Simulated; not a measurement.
# Volume per atom (Å³) in related cells

A. Na (bcc, Im-3m)
B. Cs (bcc, Im-3m)

Plane-wave PAW calculations with the program, its default PAW set. Each column's cells are at rest at that level. Cells are local rest points, mostly with their start's symmetry.

```json
[
 {"system": "A", "PBE": "37.26", "r2SCAN (own geometry)": "37.72"},
 {"system": "B", "PBE": "116.57", "r2SCAN (own geometry)": "122.87"}
]
```

With PBE the value of B exceeds that of A by 79.31 Å³. With r2SCAN (own geometry) the value of B exceeds that of A by 85.15 Å³.
